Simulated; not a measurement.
Input:

Input:
```yaml
crystal:
  periodic: [false, false, false]
  atoms:
    - {symbol: Na, position_ang: [-0.00000000, -0.00000000, -1.52722632]}
    - {symbol: Na, position_ang: [0.00000000, 0.00000000, 1.52722632]}
basis:
  gaussian:
    orbitals: def2-TZVPD
hamiltonian:
  xc: {name: B2PLYP}
magnetization: {spin_polarized: true, initial_magnetization: 2}
correlation: {electrons: outside_noble_gas}
```

### Question
Which total energy does the run end on?

### Answer
-324.30089 Eh (B2PLYP/def2-TZVPD). The basis has 70 functions.

This state (charge 0, triplet) is run at the relaxed geometry of the species with charge 0 and multiplicity 1, and is a spin state other than that species' own.
